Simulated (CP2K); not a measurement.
# Pade/SZV-MOLOPT-SR-GTH (core potential) run of C3H8O2 (2-methoxyethanol), part 2 of 2

CP2K 2026.2. Earlier steps stand in the parts before.

## (3) The distorted shape at the same level

Contents of mol.inp:

```
&global
 project_name mol
 run_type ENERGY
 print_level MEDIUM
&end global

&force_eval
 method QS
 &dft
  basis_set_file_name BASIS_MOLOPT
  potential_file_name GTH_POTENTIALS
  charge 0
  multiplicity 1
  ! Quickstep
  &qs
   method GPW
   eps_default 1.0E-10
  &end qs
  ! real-space grids
  &mgrid
   cutoff 400
   rel_cutoff 50
   ngrids 4
  &end mgrid
  &poisson
   periodic NONE
   poisson_solver MULTIPOLE
  &end poisson
  &scf
   scf_guess ATOMIC
   eps_scf 1.0E-06
   max_scf 50
   &ot ON
    minimizer CG
    preconditioner FULL_SINGLE_INVERSE
   &end ot
   &outer_scf
    eps_scf 1.0E-06
    max_scf 5
   &end outer_scf
  &end scf
  ! exchange and correlation
  &xc
   &xc_functional PADE
   &end xc_functional
  &end xc
  ! extra output
  &print
   &moments
    periodic F
    reference COM
    max_moment 1
   &end moments
   &mo_cubes
    nlumo 5
    nhomo -1
    write_cube F
   &end mo_cubes
   &hirshfeld OFF
   &end hirshfeld
  &end print
 &end dft
 ! atoms, cell and kinds
 &subsys
  &cell
   abc [angstrom] 11.1 11.8 10.6
   periodic NONE
  &end cell
  &coord
   C      1.569347     1.649976     1.424629
   O      0.231447     1.376476     1.115829
   C      0.024000    -0.208700    -0.245700
   C     -1.449900    -0.403900    -0.532700
   O     -1.668200    -1.449700    -1.452500
   H      1.582347     2.479676     2.131629
   H      2.061647     0.781976     1.885429
   H      2.139447     1.935176     0.529629
   H      0.451300    -1.136400     0.173800
   H      0.558800     0.001400    -1.184200
   H     -1.986600    -0.567200     0.410500
   H     -1.854700     0.501700    -0.988300
   H     -1.427800    -2.279900    -1.033700
  &end coord
  &topology
   &center_coordinates
   &end center_coordinates
  &end topology
  &kind C
   basis_set SZV-MOLOPT-SR-GTH-q4
   potential GTH-PADE-q4
  &end kind
  &kind O
   basis_set SZV-MOLOPT-SR-GTH-q6
   potential GTH-PADE-q6
  &end kind
  &kind H
   basis_set SZV-MOLOPT-SR-GTH-q1
   potential GTH-PADE-q1
  &end kind
 &end subsys
&end force_eval
```

Command:

```console
$ OMP_NUM_THREADS=1 cp2k.psmp -i mol.inp -o mol.out
```

Output:

```text
CP2K| version string:                                       CP2K version 2026.2
 CP2K| Input file name                                                   mol.inp

 GLOBAL| Basis set file name                                        BASIS_MOLOPT
 GLOBAL| Potential file name                                      GTH_POTENTIALS
 GLOBAL| Coordinate file name                                      __STD_INPUT__
 GLOBAL| Method name                                                        CP2K
 GLOBAL| Project name                                                        mol
 GLOBAL| Run type                                                         ENERGY
 GLOBAL| FFT library                                                       FFTW3
 GLOBAL| Diagonalization library                                       ScaLAPACK
 GLOBAL| Global print level                                               MEDIUM
 GLOBAL| Total number of message passing processes                             1
 GLOBAL| Number of threads for this process                                    1
 GLOBAL| CPU model name                                                  UNKNOWN

 CELL| Volume [angstrom^3]:                                          1388.388000
 CELL| Vector a [angstrom]:      11.100     0.000     0.000   |a| =    11.100000
 CELL| Vector b [angstrom]:       0.000    11.800     0.000   |b| =    11.800000
 CELL| Vector c [angstrom]:       0.000     0.000    10.600   |c| =    10.600000
 CELL| Angle (b,c), alpha [degree]:                                    90.000000
 CELL| Angle (a,c), beta  [degree]:                                    90.000000
 CELL| Angle (a,b), gamma [degree]:                                    90.000000
 CELL| Numerically orthorhombic:                                             YES
 CELL| Periodicity                                                          NONE

 GENERATE|  Preliminary Number of Bonds generated:                             0
 GENERATE|  Achieved consistency in connectivity generation.

 PW_GRID| Information for grid number                                          1
 PW_GRID| Cutoff [a.u.]                                                     22.9
 PW_GRID| spherical cutoff:                                                   NO
 PW_GRID|   Bounds   1              0      49                Points:          50
 PW_GRID|   Bounds   2              0      49                Points:          50
 PW_GRID|   Bounds   3              0      49                Points:          50
 PW_GRID| Volume element (a.u.^3)  0.7495E-01     Volume (a.u.^3)      9369.3068
 PW_GRID| Grid span                                                    HALFSPACE

 DFT| Spin restricted Kohn-Sham (RKS) calculation                            RKS
 DFT| Multiplicity                                                             1
 DFT| Number of spin states                                                    1
 DFT| Charge                                                                   0
 DFT| Self-interaction correction (SIC)                                       NO
 DFT| Cutoffs: density                                              1.000000E-10
 DFT|          gradient                                             1.000000E-10
 DFT|          tau                                                  1.000000E-10
 DFT|          cutoff_smoothing_range                               0.000000E+00
 DFT| XC density smoothing                                                  NONE
 DFT| XC derivatives                                                          PW

 FUNCTIONAL| PADE:

 QS| Method:                                                                 GPW
 QS| Density plane wave grid type                        NON-SPHERICAL FULLSPACE
 QS| Number of grid levels:                                                    4
 QS| Density cutoff [a.u.]:                                                200.0
 QS| Multi grid cutoff [a.u.]: 1) grid level                               200.0
 QS|                           2) grid level                                66.7
 QS|                           3) grid level                                22.2
 QS|                           4) grid level                                 7.4
 QS| Grid level progression factor:                                          3.0
 QS| Relative density cutoff [a.u.]:                                        25.0
 QS| Interaction thresholds: eps_pgf_orb:                                1.0E-05
 QS|                         eps_filter_matrix:                          0.0E+00
 QS|                         eps_core_charge:                            1.0E-12
 QS|                         eps_rho_gspace:                             1.0E-10
 QS|                         eps_rho_rspace:                             1.0E-10
 QS|                         eps_gvg_rspace:                             1.0E-05
 QS|                         eps_ppl:                                    1.0E-02
 QS|                         eps_ppnl:                                   1.0E-07

 ATOMIC KIND INFORMATION

  1. Atomic kind: C                                     Number of atoms:       3

     Orbital Basis Set                                      SZV-MOLOPT-SR-GTH-q4

       Number of orbital shell sets:                                           1
       Number of orbital shells:                                               2
       Number of primitive Cartesian functions:                                5
[... 142 lines left out ...]
  Decoupling Energy:                                               0.0012262891
[... 3 lines left out ...]
  Decoupling Energy:                                               0.0007266337
[... 3 lines left out ...]
  Decoupling Energy:                                               0.0001758435
[... 3 lines left out ...]
  Decoupling Energy:                                               0.0004370561
[... 3 lines left out ...]
  Decoupling Energy:                                               0.0003166464
[... 3 lines left out ...]
  Decoupling Energy:                                               0.0002694796
[... 3 lines left out ...]
  Decoupling Energy:                                               0.0003377518
[... 3 lines left out ...]
  Decoupling Energy:                                               0.0002903811
[... 3 lines left out ...]
  Decoupling Energy:                                               0.0003072476
[... 3 lines left out ...]
  Decoupling Energy:                                               0.0002994842
[... 3 lines left out ...]
  Decoupling Energy:                                               0.0002963640
[... 3 lines left out ...]
  Decoupling Energy:                                               0.0002984932
[... 3 lines left out ...]
  Decoupling Energy:                                               0.0002992408
[... 3 lines left out ...]
  Decoupling Energy:                                               0.0002996345
[... 3 lines left out ...]
  Decoupling Energy:                                               0.0002981750
[... 3 lines left out ...]
  Decoupling Energy:                                               0.0002985770
[... 3 lines left out ...]
  Decoupling Energy:                                               0.0002987308
[... 3 lines left out ...]
  Decoupling Energy:                                               0.0002983116
[... 3 lines left out ...]
  Decoupling Energy:                                               0.0002982454
[... 3 lines left out ...]
  Decoupling Energy:                                               0.0002981624
[... 3 lines left out ...]
  Decoupling Energy:                                               0.0002981359
[... 3 lines left out ...]
  Decoupling Energy:                                               0.0002981910
    22 OT CG       0.12E+00    0.6     0.00001510       -53.4641614414 -1.23E-08
  Decoupling Energy:                                               0.0002982079
     - OT LS       0.12E+00    0.3                      -53.4641614473
  Decoupling Energy:                                               0.0002982069
    23 OT CG       0.12E+00    0.6     0.00001043       -53.4641614473 -5.94E-09
  Decoupling Energy:                                               0.0002981932
     - OT LS       0.14E+00    0.3                      -53.4641614506
  Decoupling Energy:                                               0.0002981908
    24 OT CG       0.14E+00    0.6     0.00000743       -53.4641614507 -3.33E-09
  Decoupling Energy:                                               0.0002981798
     - OT LS       0.11E+00    0.3                      -53.4641614520
  Decoupling Energy:                                               0.0002981817
    25 OT CG       0.11E+00    0.6     0.00000372       -53.4641614521 -1.40E-09
  Decoupling Energy:                                               0.0002981881
     - OT LS       0.15E+00    0.3                      -53.4641614525
  Decoupling Energy:                                               0.0002981904
    26 OT CG       0.15E+00    0.6     0.00000207       -53.4641614526 -4.77E-10
  Decoupling Energy:                                               0.0002981924
     - OT LS       0.12E+00    0.3                      -53.4641614527
  Decoupling Energy:                                               0.0002981920
    27 OT CG       0.12E+00    0.6     0.00000136       -53.4641614527 -1.19E-10
  Decoupling Energy:                                               0.0002981945
     - OT LS       0.95E-01    0.3                      -53.4641614527
  Decoupling Energy:                                               0.0002981939
    28 OT CG       0.95E-01    0.6     0.00000078       -53.4641614527 -3.90E-11

  *** SCF run converged in    28 steps ***

  Electronic density on regular grids:        -32.0000000021       -0.0000000021
  Core density on regular grids:               31.9999999981       -0.0000000019
  Total charge density on r-space grids:       -0.0000000040
  Total charge density g-space grids:          -0.0000000040

  Overlap energy of the core charge distribution:               0.00000349150484
  Self energy of the core charge distribution:               -132.12467241937551
  Core Hamiltonian energy:                                     40.34929516195216
  Hartree energy:                                              53.10685068351742
  Exchange-correlation energy:                                -14.79563837030839

  Total energy:                                               -53.46416145270948

  outer SCF iter =    1 RMS gradient =   0.78E-06 energy =        -53.4641614527
  outer SCF loop converged in   1 iterations or   55 steps

 !-----------------------------------------------------------------------------!
                     Mulliken Population Analysis

 #  Atom  Element  Kind  Atomic population                           Net charge
       1     C        1          4.175589                             -0.175589
       2     O        2          6.451068                             -0.451068
       3     C        1          4.086701                             -0.086701
[... 9 lines of this table left out ...]
      13     H        3          0.631374                              0.368626
 # Total charge                             32.000000                 -0.000000

 !-----------------------------------------------------------------------------!

 ELECTRIC/MAGNETIC MOMENTS
  Reference Point [Bohr]              9.85364251     11.28391496      9.48102808
  Charges
    Electronic=    -32.00000000    Core=    32.00000000    Total=    -0.00000000
  Dipoles are based on the traditional operator.
  Dipole moment [Debye]
    X=  0.1962013E+01 Y= -0.1752760E+01 Z=  0.6832218E+00  Total=      2.7181713

  Eigenvalues of the occupied subspace spin            1
 ---------------------------------------------
      -0.95317369     -0.85019859     -0.67825620     -0.56636613
      -0.55792036     -0.46596232     -0.41575598     -0.39186034
      -0.37171737     -0.36764551     -0.33072169     -0.31319166
      -0.25839308     -0.21999375     -0.20204612     -0.14585048
 Fermi Energy [eV] :   -3.968793

  Using OT eigensolver for additional unoccupied orbitals spin            1
  Lowest Eigenvalues of the unoccupied subspace spin            1
 -----------------------------------------------------
 OT| Eigensolver reached convergence in 59 iterations
      -0.07095359      0.22908403      0.27884701      0.31333933
       0.34069114

 HOMO - LUMO gap [eV] :    2.038048

 ENERGY| Total FORCE_EVAL ( QS ) energy [hartree]            -53.464161452709476

 MEMORY| Estimated peak process memory [MiB]                                 875

 -------------------------------------------------------------------------------
 ----                             MULTIGRID INFO                            ----
 -------------------------------------------------------------------------------
 count for grid        1:           2325          cutoff [a.u.]          200.00
 count for grid        2:           1049          cutoff [a.u.]           66.67
 count for grid        3:            720          cutoff [a.u.]           22.22
 count for grid        4:            196          cutoff [a.u.]            7.41
 total gridlevel count  :           4290

 -------------------------------------------------------------------------------
 -                                                                             -
 -                                T I M I N G                                  -
 -                                                                             -
 -------------------------------------------------------------------------------
 SUBROUTINE                       CALLS  ASD         SELF TIME        TOTAL TIME
                                MAXIMUM       AVERAGE  MAXIMUM  AVERAGE  MAXIMUM
 CP2K                                 1  1.0    0.114    0.114   27.005   27.005
 qs_energies                          1  2.0    0.000    0.000   26.409   26.409
 scf_env_do_scf                       1  3.0    0.000    0.000   25.674   25.674
 scf_env_do_scf_inner_loop           55  4.0    0.004    0.004   25.208   25.208
 fft_wrap_pw1pw2                    421  8.9    0.006    0.006   16.364   16.364
 fft_wrap_pw1pw2_200                169  9.7    2.065    2.065   15.082   15.082
 qs_rho_update_rho_low               56  5.0    0.000    0.000   13.150   13.150
 calculate_rho_elec                  56  6.0    0.435    0.435   13.150   13.150
 qs_ks_update_qs_env                 56  5.0    0.000    0.000   12.494   12.494
 rebuild_ks_matrix                   55  6.0    0.000    0.000   12.490   12.490
 qs_ks_build_kohn_sham_matrix        55  7.0    0.006    0.006   12.490   12.490
 density_rs2pw                       56  7.0    0.003    0.003   11.251   11.251
 fft3d_s                            422 10.8    7.837    7.837    7.844    7.844
 sum_up_and_integrate                28  8.0    0.000    0.000    4.735    4.735
 integrate_v_rspace                  28  9.0    0.001    0.001    4.674    4.674
 -------------------------------------------------------------------------------

 -------------------------------------------------------------------------------
```

Run time: 27 s. Hardware: 1 thread of Arm Neoverse V1, shared host; peak memory 0.89 GiB.

## (4) What came out

What follows sums up all 2 parts.

Level: Pade/SZV-MOLOPT-SR-GTH (core potential).

| quantity | value |
| --- | --- |
| first shape: total energy | -53.54124 Eh |
| first shape: dipole moment | 2.79 D |
| first shape: HOMO energy | -4.70 eV |
| first shape: LUMO energy | 4.57 eV |
| first shape: HOMO–LUMO gap | 9.28 eV |
| distorted shape: total energy | -53.46416 Eh |
| distorted shape: dipole moment | 2.72 D |
| distorted shape: HOMO energy | -3.97 eV |
| distorted shape: LUMO energy | -1.93 eV |
| distorted shape: HOMO–LUMO gap | 2.04 eV |
| energy change with the O2–C3 bond stretched from 1.400 to 2.100 Å | 2.097 eV |

In words: One bond (distorted shape) is far stretched, which a spin-restricted single reference describes badly; a broken-symmetry solution may lie lower. With the O2–C3 bond stretched from 1.400 to 2.100 Å the energy rises by 2.10 eV (48 kcal/mol). The first shape isn't relaxed at this level, so the change isn't measured from a minimum. A restricted reference can't describe the breaking bond well at this length. The minimal basis adds a large error of its own.
